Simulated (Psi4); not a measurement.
# BHO2 (oxoborinic acid) at PBE0/def2-TZVPP

What is the vertical ionisation energy of BHO2 (oxoborinic acid) at PBE0/def2-TZVPP? Input form: a Python script.

The results are computed with Psi4 1.11.

## 1. Starting point

The species is BHO2 (4 atoms), meant as a singlet with charge 0. SMILES: `O=BO`. The coordinates come from a PBE0-D4/def2-TZVP relaxation.

Bond lengths: O1–B2 1.210 Å, B2–O3 1.322 Å, O3–H4 0.960 Å. Angles: O1–B2–O3 177.5°, B2–O3–H4 117.0°.

## 2. Energy and forces at PBE0/def2-TZVPP

Input file bho2.xyz:

```xyz
4
BHO2
O     -1.555100     0.523500     0.428500
B     -0.423900     0.132000     0.248600
O      0.816700    -0.302000     0.108600
H      1.162300    -0.353500    -0.785700
```

Input file job.py:

```python
import psi4

psi4.set_memory('1600 MB')
psi4.set_num_threads(1)
psi4.core.set_output_file('output.dat', False)

with open('bho2.xyz') as f:
    atoms = ''.join(f.readlines()[2:])
mol = psi4.geometry('0 1\n' + atoms + 'symmetry c1')

psi4.set_options({
    'basis': 'def2-TZVPP',
    'puream': True,
    'e_convergence': 1e-09,
    'd_convergence': 1e-08,
    'scf_type': 'pk',
    'dft_radial_points': 99,
    'dft_spherical_points': 590,
})

E, wfn = psi4.gradient("pbe0", return_wfn=True)
psi4.oeprop(wfn, "MULLIKEN_CHARGES", "QUADRUPOLE", "DIPOLE")
print('gradient / Eh bohr^-1')
print(E.np.round(6))
print(f'energy = {wfn.energy():.10f} Eh')
```

Command:

```bash
$ python job.py
```

output.dat:

```text
[...]
  Running in c1 symmetry.
[...]
  Nuclear repulsion =   54.005576575383920
[...]
  Multiplicity = 1
[...]
  Nalpha       = 11
  Nbeta        = 11
[...]
    Number of basis functions: 107
[...]
   @RKS iter   1:  -175.57053703158300   -4.68253e-01   8.61860e-03 ADIIS/DIIS
[...]
   @RKS iter  11:  -175.86523786329315   -1.42109e-12   1.56849e-09 DIIS
[...]
    Orbital Energies [Eh]
    ---------------------
    Doubly Occupied:
       1A    -19.283164     2A    -19.190189     3A     -6.838920
       4A     -1.120475     5A     -1.002663     6A     -0.640305
       7A     -0.480998     8A     -0.449590     9A     -0.424918
      10A     -0.355711    11A     -0.344950
[...]
  @RKS Final Energy:  -175.86523786329315
   => Energetics <=
    Nuclear Repulsion Energy =             54.0055765753839196
    One-Electron Energy =                -347.8551796659791080
    Two-Electron Energy =                 134.2702090999325435
    DFT Exchange-Correlation Energy =     -16.2858438726305224
    Empirical Dispersion Energy =           0.0000000000000000
    VV10 Nonlocal Energy =                  0.0000000000000000
    Total Energy =                       -175.8652378632931459
[...]
  -Total Gradient:
     Atom            X                  Y                   Z
    ------   -----------------  -----------------  -----------------
       1        0.000027473954    -0.000002435373    -0.000085690431
       2        0.000262533315    -0.000106015274     0.000133964016
       3       -0.001047457941     0.000223178131     0.001888527957
       4        0.000757324206    -0.000114695269    -0.001936640928
[...]
 Multipole Moments:
 ------------------------------------------------------------------------------------
     Multipole            Electronic (a.u.)      Nuclear  (a.u.)        Total (a.u.)
 ------------------------------------------------------------------------------------
 L = 1.  Multiply by 2.5417464519 to convert [e a0] to [Debye]
 Dipole X            :         -0.2471471            1.4880401            1.2408930
 Dipole Y            :          0.0739436           -0.4555203           -0.3815767
 Dipole Z            :          0.1819939           -0.9694934           -0.7874995
 Magnitude           :                                                    1.5184109
 L = 2.  Multiply by 1.3450342976 to convert [e a0^2] to [Debye ang]
 Quadrupole XX       :       -102.4903355           88.6282701          -13.8620654
 Quadrupole XY       :         31.3191646          -30.4849345            0.8342302
[...]
  Mulliken Charges: (a.u.)
   Center  Symbol    Alpha    Beta     Spin     Total
       1     O     4.12282  4.12282  0.00000 -0.24565
       2     B     2.35901  2.35901  0.00000  0.28197
       3     O     4.14019  4.14019  0.00000 -0.28038
       4     H     0.37797  0.37797  0.00000  0.24405
   Total alpha = 11.00000, Total beta = 11.00000, Total charge = -0.00000
```

Standard output:

```text
gradient / Eh bohr^-1
[[ 2.700e-05 -2.000e-06 -8.600e-05]
 [ 2.630e-04 -1.060e-04  1.340e-04]
 [-1.047e-03  2.230e-04  1.889e-03]
 [ 7.570e-04 -1.150e-04 -1.937e-03]]
energy = -175.8652378633 Eh
```

Wall time 11 s (1 thread of AMD EPYC 9B45 (Zen 5), shared host); peak memory 0.58 GiB.

## 3. The doublet cation at the same level

Input file calc.py:

```python
import psi4

psi4.set_memory(1600000000)
psi4.set_num_threads(1)
psi4.core.set_output_file('output.dat', False)

geom = psi4.geometry("""
1 2
O     -1.555100     0.523500     0.428500
B     -0.423900     0.132000     0.248600
O      0.816700    -0.302000     0.108600
H      1.162300    -0.353500    -0.785700
symmetry c1
no_reorient
no_com
""")

options = {'basis': 'def2-TZVPP', 'reference': 'uks', 'puream': True, 'e_convergence': 1e-09, 'd_convergence': 1e-08, 'scf_type': 'pk', 'dft_radial_points': 99, 'dft_spherical_points': 590, 'maxiter': 100}
psi4.set_options(options)

energy_value, wavefunction = psi4.gradient("pbe0", return_wfn=True)
print('gradient / Eh bohr^-1')
print(energy_value.np.round(6))
print(f'energy = {wavefunction.energy():.10f} Eh')
```

Command:

```bash
$ python calc.py
```

output.dat:

```text
[...]
  Running in c1 symmetry.
[...]
  Nuclear repulsion =   54.005576575383920
[...]
  Multiplicity = 2
[...]
  Nalpha       = 11
  Nbeta        = 10
[...]
    Number of basis functions: 107
[...]
   @UKS iter   1:  -175.30195071297322   -1.99666e-01   5.11668e-03 ADIIS/DIIS
[...]
   @UKS iter  13:  -175.41660798302573   -3.96767e-11   9.40957e-09 DIIS
[...]
   @S^2 Observed:                7.630468741E-01
[...]
    Orbital Energies [Eh]
    ---------------------
    Alpha Occupied:
       1A    -19.622232     2A    -19.607028     3A     -7.204084
       4A     -1.431626     5A     -1.428823     6A     -0.937101
       7A     -0.817224     8A     -0.814155     9A     -0.783677
      10A     -0.736887    11A     -0.729583
    Alpha Virtual:
      12A     -0.258412    13A     -0.248856    14A     -0.241249
      15A     -0.150691    16A     -0.068855    17A     -0.067219
      18A     -0.027402    19A     -0.020615    20A      0.102032
      21A      0.117680    22A      0.144015    23A      0.176200
      24A      0.202884    25A      0.210623    26A      0.296774
[...]
  @UKS Final Energy:  -175.41660798302573
   => Energetics <=
    Nuclear Repulsion Energy =             54.0055765753839196
    One-Electron Energy =                -340.1865889928550359
    Two-Electron Energy =                 126.7766618874268829
    DFT Exchange-Correlation Energy =     -16.0122574529815260
    Empirical Dispersion Energy =           0.0000000000000000
    VV10 Nonlocal Energy =                  0.0000000000000000
    Total Energy =                       -175.4166079830257274
[...]
 Multipole Moments:
 ------------------------------------------------------------------------------------
     Multipole            Electronic (a.u.)      Nuclear  (a.u.)        Total (a.u.)
 ------------------------------------------------------------------------------------
 L = 1.  Multiply by 2.5417464519 to convert [e a0] to [Debye]
 Dipole X            :         12.9709587          -12.9718360           -0.0008773
 Dipole Y            :         -3.9030861            3.9277958            0.0247096
 Dipole Z            :         -9.2846941            8.9839470           -0.3007471
 Magnitude           :                                                    0.3017618
[...]
  -Total Gradient:
     Atom            X                  Y                   Z
    ------   -----------------  -----------------  -----------------
       1        0.097793546593    -0.033753755804    -0.016681804912
       2       -0.140612524013     0.049000015283     0.018222428451
       3        0.054677944156    -0.018272065830    -0.016716892409
       4       -0.011859447231     0.003025974059     0.015176326175
[...]
```

Standard output:

```text
gradient / Eh bohr^-1
[[ 0.097794 -0.033754 -0.016682]
 [-0.140613  0.049     0.018222]
 [ 0.054678 -0.018272 -0.016717]
 [-0.011859  0.003026  0.015176]]
energy = -175.4166079830 Eh
```

Wall time 17 s (1 thread of AMD EPYC 9B45 (Zen 5), shared host); peak memory 0.58 GiB.

## 4. Summary of results

At PBE0/def2-TZVPP:

```
                                          quantity          value
                        singlet BHO2: total energy  -175.86524 Eh
                       singlet BHO2: dipole moment         3.86 D
                         singlet BHO2: HOMO energy       -9.39 eV
                         singlet BHO2: LUMO energy       -0.48 eV
                       singlet BHO2: HOMO–LUMO gap        8.91 eV
            singlet BHO2: largest force on an atom     0.112 eV/Å
                      doublet cation: total energy  -175.41661 Eh
doublet cation: HOMO energy (highest over α and β)      -19.31 eV
 doublet cation: LUMO energy (lowest over α and β)      -15.04 eV
                              doublet cation: ⟨S²⟩          0.763
          doublet cation: largest force on an atom     7.714 eV/Å
vertical ionisation energy (to the doublet cation)      12.208 eV
```

In words: Removing an electron at fixed nuclei costs 12.21 eV (1178 kJ/mol). −ε(HOMO) before ionisation, 9.39 eV, is 2.82 eV below this ionisation energy. Mulliken charges (singlet BHO2) run from -0.28 on O3 to +0.28 on B2.
